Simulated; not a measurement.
**A van 't Hoff estimate for C2H2F4 ⇌ C2HF3 + HF**

Gas-phase species: C2H2F4 `FCC(F)(F)F`, singlet; C2HF3 (trifluoroethylene) `FC=C(F)F`, singlet; HF (hydrogen fluoride), singlet. This is a balance of energies; it says nothing on the path, which may need atoms to shift.

The electronic reaction energy at CCSD(T)/CBS estimate is +149.5 kJ/mol. Shapes: PBE0-D4/def2-TZVP. Programs: an electronic-structure code. Enthalpy and entropy come from rigid-rotor, harmonic-oscillator sums on unscaled PBE0-D4/def2-TZVP wavenumbers, ideal gases at 1 bar. Symmetry numbers: C2H2F4 1, C2HF3 1, HF 1. R = 8.3145 J/(mol K).

```
T (K)  ΔH (kJ/mol)  ΔS (J/(mol K))
  700       +140.2          +153.8
 1000       +138.3          +151.6
 1300            ?               ?
```

Problem. Work out ln K at 700 and 1000 K, and from these estimate it at 1300 K.

Solution. 
1. 700 K: ΔG = +140.2 − 700 × (+153.8)/1000 = +32.5 kJ/mol; ln K = −ΔG/RT = -5.58.
2. 1000 K: ΔG = +138.3 − 1000 × (+151.6)/1000 = -13.3 kJ/mol; ln K = −ΔG/RT = +1.60.
3. Slope against 1000/T: (+1.60 − (-5.58))/(1.0000 − 1.4286) = -16.75, that is −ΔH/R with ΔH near +139 kJ/mol.
4. 1300 K: ln K = -5.58 + (-16.75) × (0.7692 − 1.4286) = +5.46.

The full sums give ΔH = +135.3 kJ/mol, ΔS = +149.0 J/(mol K), ΔG = -58.4 kJ/mol and ln K = +5.40 at 1300 K, so the line is off by +0.06 in ln K; without rounding the miss is +0.07, from the change of ΔH with temperature. The products are favoured at 1 bar above about 910 K, give or take 65 K for 10 kJ/mol in the energy. The number of molecules rises, which sets the sign of ΔS, and lower pressure favours the products. An error of 10 kJ/mol in the energy moves ln K by 0.9 at 1300 K. Soft modes are treated as harmonic, which can err either way at these temperatures; the lowest are those of C2H2F4 (109 cm⁻¹), C2HF3 (234 cm⁻¹). Other reactions of these species are left aside. The CBS estimate extrapolates MP2 from def2-TZVPP and def2-QZVPP and adds CCSD(T) − MP2 in the triple-zeta set, cores frozen.

Wall times: CCSD(T)/def2-QZVPP single point (2 atoms), 0.75 s on 2 threads; MP2/def2-QZVPP single point (2 runs, 6 to 8 atoms), 7.5 to 14 s each on 2 to 4 threads; CCSD(T)/def2-TZVPP single point (3 runs, 2 to 8 atoms), 0.25 s to 2.3 min each on 2 to 4 threads; PBE0-D4/def2-TZVP vibrational analysis (3 runs, 2 to 8 atoms), 1.2 to 81 s each on 2 to 4 threads. The processor wasn't recorded. This isn't a like-for-like benchmark. The program was a development build.
